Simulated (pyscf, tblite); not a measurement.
# Routes from H₂N–SiH₂•

Candidate steps break at most two bonds and form at most two. Each was searched with GFN2-xTB (tblite) first. Optimised with ωB97X-D3(BJ)/def2-SVP in PySCF. Energies: ωB97M-D3(BJ)/def2-TZVP, kcal/mol, from the reactant's lowest minimum found, doublet surface; ΔG‡ with ideal gas, 1 atm, RRHO with modes under 100 cm⁻¹ raised to 100, one conformer, R ln 2 for chiral ones without a mode under 150 cm⁻¹.

```
products                  type   ΔE‡     ΔE  ΔG‡ 298 K  ΔG‡ 900 K  ν‡ (cm⁻¹)
--------------  --------------  ----  -----  ---------  ---------  ---------
•HN–SiH₃        hydrogen shift  52.2  +20.8       48.5       49.3      1865i
[HN=SiH]• + H₂     elimination  78.6  +47.7       74.2       75.2      1381i
```

Candidates for which no direct saddle was found, with how the search ended (this doesn't prove that none exists):
- HN=SiH₂ + H (H shift from N to Si as another H leaves Si): search ended on a saddle between other species
- H₂N–SiH: + H (H shift from Si to N as another H leaves N): search ended on a saddle between other species
- NH + SiH₃: products over 85 kcal/mol up at GFN2-xTB; not searched further
- NH₂ + SiH₂: no maximum along the driven path
- •N=SiH₂ + H₂: saddle found joins the same species on both sides

Other plain bond fissions, such as direct loss of one H from N or Si, and candidates not yet searched are not listed, and one of them may be faster. Each barrier is that of the saddle found; lower ones may exist.
